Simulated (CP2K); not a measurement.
# CH2AlN (AlH2(CN)) at TPSS-D4/pc-2 (ngrids 4)

Aim: the energy difference between two shapes of CH2AlN (AlH2(CN)) at TPSS-D4/pc-2 (ngrids 4), from 2 runs. 

The calculation is run with CP2K 2026.2.

3 further runs of the same task are left out: 3 set aside as unsound or not needed.

## Step 1: The structure to begin with

CH2AlN has 5 atoms, charge 0, and is taken as a singlet. SMILES: `[H][Al]([H])[C]#N`. The shape comes from GFN2-xTB, which is rough for such elements, and wasn't checked as a minimum.

Bond lengths: Al1–C4 1.977 Å, C4–N5 1.154 Å, Al1–H2 1.546 Å, Al1–H3 1.546 Å. Angles: Al1–C4–N5 179.7°, H2–Al1–C4 120.1°, H3–Al1–C4 120.4°, H2–Al1–H3 119.5°.

## Step 2: The charge distribution at TPSS-D4/pc-2 (ngrids 4)

File molecule.pdb:

```
HETATM    1 Al   MOL A   1       0.353   0.616   0.008  1.00  0.00          AL
HETATM    2 H    MOL A   1       1.898   0.618   0.059  1.00  0.00           H
HETATM    3 H    MOL A   1      -0.410   1.960  -0.024  1.00  0.00           H
HETATM    4 C    MOL A   1      -0.635  -1.096  -0.015  1.00  0.00           C
HETATM    5 N    MOL A   1      -1.206  -2.099  -0.028  1.00  0.00           N
END
```

File mol.inp:

```
&GLOBAL
  PROJECT mol
  RUN_TYPE ENERGY_FORCE
  PRINT_LEVEL MEDIUM
&END GLOBAL

&FORCE_EVAL
  METHOD QUICKSTEP
  &DFT
    BASIS_SET_FILE_NAME EMSL_BASIS_SETS
    POTENTIAL_FILE_NAME POTENTIAL
    &QS
      METHOD GAPW
      EPS_DEFAULT 1.0E-10
    &END QS
    &MGRID
      CUTOFF 220
      REL_CUTOFF 60
      NGRIDS 4
    &END MGRID
    &POISSON
      PERIODIC NONE
      POISSON_SOLVER WAVELET
    &END POISSON
    &SCF
      SCF_GUESS ATOMIC
      EPS_SCF 1.0E-06
      MAX_SCF 100
      ADDED_MOS 5
      &DIAGONALIZATION
        ALGORITHM STANDARD
      &END DIAGONALIZATION
      &MIXING
        METHOD DIRECT_P_MIXING
        ALPHA 0.4
      &END MIXING
    &END SCF
    &XC
      &XC_FUNCTIONAL
        &MGGA_X_TPSS
        &END MGGA_X_TPSS
        &MGGA_C_TPSS
        &END MGGA_C_TPSS
      &END XC_FUNCTIONAL
      &VDW_POTENTIAL
        POTENTIAL_TYPE PAIR_POTENTIAL
        &PAIR_POTENTIAL
          TYPE DFTD4
          REFERENCE_FUNCTIONAL TPSS
        &END PAIR_POTENTIAL
      &END VDW_POTENTIAL
    &END XC
    &PRINT
      &MOMENTS
        PERIODIC F
        REFERENCE COM
        MAX_MOMENT 2
      &END MOMENTS
      &MO ON
        ENERGIES T
        OCCUPATION_NUMBERS T
        NDIGITS 6
        &EACH
          QS_SCF 0
        &END EACH
        ADD_LAST NUMERIC
      &END MO
      &LOWDIN ON
      &END LOWDIN
      &HIRSHFELD OFF
      &END HIRSHFELD
      &EEQ_CHARGES ON
      &END EEQ_CHARGES
      &OVERLAP_CONDITION ON
      &END OVERLAP_CONDITION
    &END PRINT
  &END DFT
  &SUBSYS
    &CELL
      ABC 11.1 11.1 11.1
      PERIODIC NONE
    &END CELL
    &TOPOLOGY
      COORD_FILE_NAME molecule.pdb
      COORD_FILE_FORMAT PDB
      CONN_FILE_FORMAT OFF
      &CENTER_COORDINATES
      &END CENTER_COORDINATES
    &END TOPOLOGY
    &KIND Al
      BASIS_SET pc-2
      POTENTIAL ALL
    &END KIND
    &KIND H
      BASIS_SET pc-2
      POTENTIAL ALL
    &END KIND
    &KIND C
      BASIS_SET pc-2
      POTENTIAL ALL
    &END KIND
    &KIND N
      BASIS_SET pc-2
      POTENTIAL ALL
    &END KIND
  &END SUBSYS
  &PRINT
    &FORCES ON
    &END FORCES
  &END PRINT
&END FORCE_EVAL
```

The run is started by

```console
$ OMP_NUM_THREADS=1 cp2k.psmp mol.inp > mol.out
```

Log:

```text
CP2K| version string:                                       CP2K version 2026.2
[...]
 GLOBAL| Method name                                                        CP2K
[...]
 GLOBAL| Run type                                                   ENERGY_FORCE
[...]
 DFT| Spin restricted Kohn-Sham (RKS) calculation                            RKS
 DFT| Multiplicity                                                             1
[...]
 DFT| Charge                                                                   0
[...]
 FUNCTIONAL| MGGA_X_TPSS:
[...]
 FUNCTIONAL| MGGA_C_TPSS:
[...]
 QS| Method:                                                                GAPW
[...]
 QS| Density cutoff [a.u.]:                                                110.0
[...]
 QS| Relative density cutoff [a.u.]:                                        30.0
[...]
                             - Atoms:                                          5
[...]
                             - Spherical basis functions:                    122
[...]
 Number of electrons:                                                         28
[...]
     1 P_Mix/Diag. 0.40E+00    1.8     0.56376294      -336.6955124210 -3.37E+02
[...]
    14 DIIS/Diag.  0.22E-05    1.6     0.00000097      -336.5566180535 -4.15E-11
  *** SCF run converged in    14 steps ***
[...]
  Overlap energy of the core charge distribution:               0.00002854880316
  Self energy of the core charge distribution:               -185.67553752394218
  Core Hamiltonian energy:                                   -146.96597716461167
  Hartree energy:                                              58.14253557027756
  Exchange-correlation energy:                                 -9.82487105096719
  Dispersion energy:                                           -0.00332892668408
[...]
  Dipole moment [Debye]
    X=  0.1608566E+01 Y=  0.2818571E+01 Z=  0.3577062E-01  Total=      3.2454744
  Quadrupole moment [Debye*Angstrom]
[...]
 ENERGY| Total FORCE_EVAL ( QS ) energy [hartree]           -336.556618053534180
 FORCES| Atomic forces [hartree/bohr]
 FORCES|   Atom     x               y               z               |f|
 FORCES|      1 -4.29635848E-03 -6.53965803E-03 -1.53196371E-03   7.97325129E-03
 FORCES|      2  7.43604483E-03 -3.77696045E-03  3.35174233E-04   8.34700753E-03
 FORCES|      3 -7.04999415E-03  4.53467583E-03 -3.66339245E-04   8.39046523E-03
 FORCES|      4  1.68480062E-02  2.70377079E-02 -5.49962048E-04   3.18621314E-02
 FORCES|      5 -1.07173821E-02 -1.99816867E-02 -1.15247618E-03   2.27037064E-02
 FORCES| Sum     2.22031635E-03  1.27407853E-03 -3.26556696E-03
 FORCES| Total atomic force                                       4.14933830E-03
[...]
```

Wall time 26 s (1 thread of Arm Neoverse V1, shared host); peak memory 0.54 GiB.

Atomic charges (e):

```
atom  Mulliken  Löwdin
 Al1    +0.880  +0.774
  H2    -0.209  -0.214
  H3    -0.209  -0.214
  C4    -0.286  -0.317
  N5    -0.175  -0.028
```

## Step 3: The distorted shape

File molecule.pdb:

```
HETATM    1 Al   MOL A   1       0.325   0.590   0.145  1.00  0.00          AL
HETATM    2 H    MOL A   1       2.075   0.573   0.013  1.00  0.00           H
HETATM    3 H    MOL A   1      -0.469   1.887  -0.115  1.00  0.00           H
HETATM    4 C    MOL A   1      -0.729  -1.154   0.020  1.00  0.00           C
HETATM    5 N    MOL A   1      -1.180  -2.155   0.002  1.00  0.00           N
END
```

File mol.inp:

```
&GLOBAL
    PROJECT mol
    RUN_TYPE ENERGY_FORCE
    PRINT_LEVEL MEDIUM
&END GLOBAL

&FORCE_EVAL
    METHOD QS
    &DFT
        BASIS_SET_FILE_NAME EMSL_BASIS_SETS
        POTENTIAL_FILE_NAME POTENTIAL
        # Quickstep
        &QS
            METHOD GAPW
            EPS_DEFAULT 1.0E-10
        &END QS
        # plane-wave cutoff in Ry
        &MGRID
            CUTOFF 220
            REL_CUTOFF 60
            NGRIDS 4
        &END MGRID
        # cluster boundary conditions
        &POISSON
            PERIODIC NONE
            POISSON_SOLVER WAVELET
        &END POISSON
        # SCF settings
        &SCF
            SCF_GUESS ATOMIC
            EPS_SCF 1.0E-06
            MAX_SCF 100
            ADDED_MOS 5
            &DIAGONALIZATION
                ALGORITHM STANDARD
            &END DIAGONALIZATION
            &MIXING
                METHOD DIRECT_P_MIXING
                ALPHA 0.4
            &END MIXING
        &END SCF
        # exchange and correlation
        &XC
            &XC_FUNCTIONAL
                &MGGA_X_TPSS
                &END MGGA_X_TPSS
                &MGGA_C_TPSS
                &END MGGA_C_TPSS
            &END XC_FUNCTIONAL
            &VDW_POTENTIAL
                POTENTIAL_TYPE PAIR_POTENTIAL
                &PAIR_POTENTIAL
                    TYPE DFTD4
                    REFERENCE_FUNCTIONAL TPSS
                &END PAIR_POTENTIAL
            &END VDW_POTENTIAL
        &END XC
        &PRINT
            &MOMENTS
                PERIODIC F
                REFERENCE COM
                MAX_MOMENT 2
            &END MOMENTS
            &MO ON
                ENERGIES T
                OCCUPATION_NUMBERS T
                NDIGITS 6
                &EACH
                    QS_SCF 0
                &END EACH
                ADD_LAST NUMERIC
            &END MO
            &LOWDIN ON
            &END LOWDIN
            &HIRSHFELD OFF
            &END HIRSHFELD
            &EEQ_CHARGES ON
            &END EEQ_CHARGES
            &OVERLAP_CONDITION ON
            &END OVERLAP_CONDITION
        &END PRINT
    &END DFT
    # atoms, cell and kinds
    &SUBSYS
        &CELL
            ABC 11 11 11
            PERIODIC NONE
        &END CELL
        &TOPOLOGY
            COORD_FILE_NAME molecule.pdb
            COORD_FILE_FORMAT PDB
            CONN_FILE_FORMAT OFF
            &CENTER_COORDINATES
            &END CENTER_COORDINATES
        &END TOPOLOGY
        &KIND Al
            BASIS_SET pc-2
            POTENTIAL ALL
        &END KIND
        &KIND H
            BASIS_SET pc-2
            POTENTIAL ALL
        &END KIND
        &KIND C
            BASIS_SET pc-2
            POTENTIAL ALL
        &END KIND
        &KIND N
            BASIS_SET pc-2
            POTENTIAL ALL
        &END KIND
    &END SUBSYS
    &PRINT
        &FORCES ON
        &END FORCES
    &END PRINT
&END FORCE_EVAL
```

The run is started by

```console
$ OMP_NUM_THREADS=1 cp2k.psmp -i mol.inp -o mol.out
```

Log:

```text
CP2K| version string:                                       CP2K version 2026.2
[...]
 GLOBAL| Method name                                                        CP2K
[...]
 GLOBAL| Run type                                                   ENERGY_FORCE
[...]
 DFT| Spin restricted Kohn-Sham (RKS) calculation                            RKS
 DFT| Multiplicity                                                             1
[...]
 DFT| Charge                                                                   0
[...]
 FUNCTIONAL| MGGA_X_TPSS:
[...]
 FUNCTIONAL| MGGA_C_TPSS:
[...]
 QS| Method:                                                                GAPW
[...]
 QS| Density cutoff [a.u.]:                                                110.0
[...]
 QS| Relative density cutoff [a.u.]:                                        30.0
[...]
                             - Atoms:                                          5
[...]
                             - Spherical basis functions:                    122
[...]
 Number of electrons:                                                         28
[...]
     1 P_Mix/Diag. 0.40E+00    1.8     0.54478566      -336.7159050022 -3.37E+02
[...]
    15 DIIS/Diag.  0.19E-05    1.6     0.00000088      -336.5351515837 -4.54E-11
  *** SCF run converged in    15 steps ***
[...]
  Overlap energy of the core charge distribution:               0.00009434054118
  Self energy of the core charge distribution:               -185.67553752394218
  Core Hamiltonian energy:                                   -146.86497766856428
  Hartree energy:                                              58.05711706906379
  Exchange-correlation energy:                                 -9.83310156361944
  Dispersion energy:                                           -0.00331698377491
[...]
  Dipole moment [Debye]
    X=  0.1468981E+01 Y=  0.3161651E+01 Z=  0.8827525E+00  Total=      3.5962749
  Quadrupole moment [Debye*Angstrom]
[...]
 ENERGY| Total FORCE_EVAL ( QS ) energy [hartree]           -336.535151583696575
 FORCES| Atomic forces [hartree/bohr]
 FORCES|   Atom     x               y               z               |f|
 FORCES|      1  2.26818478E-02 -2.49645281E-02 -1.45416723E-02   3.67308333E-02
 FORCES|      2 -3.48673993E-02 -2.65202468E-03  7.23881190E-03   3.57095108E-02
 FORCES|      3 -6.28469832E-03  6.37639890E-03  2.87888548E-03   9.40446051E-03
 FORCES|      4  9.25108524E-02  1.81501576E-01  1.03382903E-02   2.03980293E-01
 FORCES|      5 -7.51117064E-02 -1.63004033E-01 -5.11174692E-03   1.79550030E-01
 FORCES| Sum    -1.07110387E-03 -2.74261146E-03  8.02568432E-04
 FORCES| Total atomic force                                       3.05176952E-03
[...]
```

It took 28 s on 1 thread of Arm Neoverse V1, shared host; peak memory 0.54 GiB.

Atomic charges (e):

```
atom  Mulliken  Löwdin
 Al1    +0.841  +0.786
  H2    -0.187  -0.206
  H3    -0.199  -0.214
  C4    -0.323  -0.343
  N5    -0.132  -0.023
```

## Step 4: Summary of results

At TPSS-D4/pc-2 (ngrids 4):

| quantity | value |
| --- | --- |
| first shape: total energy | -336.55662 Eh |
| first shape: dipole moment | 3.25 D |
| first shape: HOMO energy | -8.15 eV |
| first shape: LUMO energy | -3.15 eV |
| first shape: HOMO–LUMO gap | 5.00 eV |
| first shape: dispersion energy | -8.74 kJ/mol |
| first shape: largest force on an atom | 1.638 eV/Å |
| distorted shape: total energy | -336.53515 Eh |
| distorted shape: dipole moment | 3.60 D |
| distorted shape: HOMO energy | -8.10 eV |
| distorted shape: LUMO energy | -3.32 eV |
| distorted shape: HOMO–LUMO gap | 4.78 eV |
| distorted shape: dispersion energy | -8.71 kJ/mol |
| distorted shape: largest force on an atom | 10.489 eV/Å |
| energy change with the atoms displaced | 0.584 eV |

What this shows: With the atoms displaced the energy rises by 0.58 eV (56.4 kJ/mol). The first shape isn't relaxed at this level, so the change isn't measured from a minimum. The largest force (first shape) is 1.64 eV/Å: the shape isn't a stationary point for this species at this level.
